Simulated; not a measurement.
# HMg (charge -1): rigid scan of one bond length

A script is to give a rigid scan of one bond length; the system is HMg (charge -1).

Computed with the Python package of the program. Level of theory: MP2/6-31G*.

**1. The system**

Bond lengths: Mg1–H2 1.775 Å.

No structure file is read: the coordinates are typed or built in the script.

**2. Script**

The input, scan_hmg.py:

```python
# -*- coding: utf-8 -*-
import warnings

import dft as az
from ase.data import atomic_masses, atomic_numbers
import matplotlib.pyplot as plt
import numpy as np


def main():
    warnings.simplefilter("ignore", az.DeckWarning)

    geometry_ang = [
        ("Mg", (0.0, 0.0, 0.0)),
        ("H", (0.0, 0.0, 1.775)),
    ]
    system = az.Crystal.molecule()
    for symbol, xyz in geometry_ang:
        system = system.atom(symbol, xyz)

    symbols = [site.symbol for site in system.cartesian_sites]
    start = np.array([site.position_ang for site in system.cartesian_sites])
    axis = (start[1] - start[0]) / np.linalg.norm(start[1] - start[0])
    moving = [1]
    lengths, energies = [1.562, 1.633, 1.704, 1.775, 1.846, 1.917, 1.988, 2.094], []
    for length in lengths:
        xyz = start.copy()
        xyz[moving] += (length - np.linalg.norm(start[1] - start[0])) * axis
        point = az.Crystal.molecule()
        for symbol, place in zip(symbols, xyz):
            point = point.atom(symbol, place.tolist())
        model = (
            point.calculation()
            .basis(gaussian="6-31G*")
            .correlation("mp2")
            .charge(-1)
        )
        report = model.run().report
        energies.append(report["free_energy_ev"])
        print(f"r = {length:6.3f} A  E = {energies[-1]:.5f} eV  <S^2> = {abs(report['mean_field']['state']['spin_squared']):.3f}")

    fit = np.polynomial.Polynomial.fit(lengths, np.array(energies) - min(energies), 4).convert()
    roots = [r.real for r in fit.deriv().roots() if abs(r.imag) < 1e-9 and fit.deriv(2)(r.real) > 0]
    r_e = min(roots, key=lambda r: abs(r - lengths[int(np.argmin(energies))]))
    print(f"minimum of the fit at {r_e:.4f} A, force constant {fit.deriv(2)(r_e):.2f} eV/A^2")
    m1, m2 = (atomic_masses[atomic_numbers[s]] for s in symbols)
    mu = m1 * m2 / (m1 + m2)
    print(f"harmonic wavenumber {521.4709 * np.sqrt(fit.deriv(2)(r_e) / mu):.0f} 1/cm, rotational constant {16.857629 / (mu * r_e ** 2):.4f} 1/cm")
    plt.figure(figsize=(4.5, 3))
    plt.plot(lengths, np.array(energies) - min(energies), "o-")
    plt.xlabel("bond length (A)")
    plt.ylabel("E - E(min) (eV)")
    plt.tight_layout()
    plt.savefig("scan.png", dpi=100)


if __name__ == "__main__":
    main()
```

**3. Running it**

The run is started by

```bash
> python scan_hmg.py
```

The program printed:

```text
r =  1.562 A  E = -5446.37681 eV  <S^2> = 0.000
r =  1.633 A  E = -5446.56148 eV  <S^2> = 0.000
r =  1.704 A  E = -5446.68454 eV  <S^2> = 0.000
r =  1.775 A  E = -5446.75942 eV  <S^2> = 0.000
r =  1.846 A  E = -5446.79675 eV  <S^2> = 0.000
r =  1.917 A  E = -5446.80496 eV  <S^2> = 0.000
r =  1.988 A  E = -5446.79073 eV  <S^2> = 0.000
r =  2.094 A  E = -5446.73886 eV  <S^2> = 0.000
minimum of the fit at 1.9048 A, force constant 4.57 eV/A^2
harmonic wavenumber 1133 1/cm, rotational constant 4.8007 1/cm
```

It took 1.8 s on 1 thread of Arm Neoverse V1, shared host; peak memory 0.17 GiB.

**4. The engine's runs**

The 8 runs, in the order started:

```
run  distance (Å)  energy from run 6 (eV)  iterations in all  CPU time (s)
  1          1.56                  0.4281                 15          0.07
  2          1.63                  0.2435                 15          0.06
  3          1.70                  0.1204                 15          0.06
  4          1.77                  0.0455                 15          0.06
  5          1.85                  0.0082                 15          0.06
  6          1.92                  0.0000                 15          0.06
  7          1.99                  0.0142                 15          0.06
  8          2.09                  0.0661                 31          0.08
```

**5. Summary of results**

| quantity | value |
| --- | --- |
| bond length at the fit's minimum | 1.9048 Å |
| runs compared | 8 |
| range of energy | 0.428 eV |
| lowest point, distance (Å) | 1.92 |

**Reading.** The lowest point is at 1.917 Å. At the shortest distance (1.56 Å) the energy is 0.43 eV higher, at the longest (2.09 Å) 0.07 eV. Caveats:
- The basis set is modest, and single-reference methods fail as a bond breaks.
- The orbitals are restricted, so S² is zero by construction.
- Anions want diffuse functions, which this basis lacks.
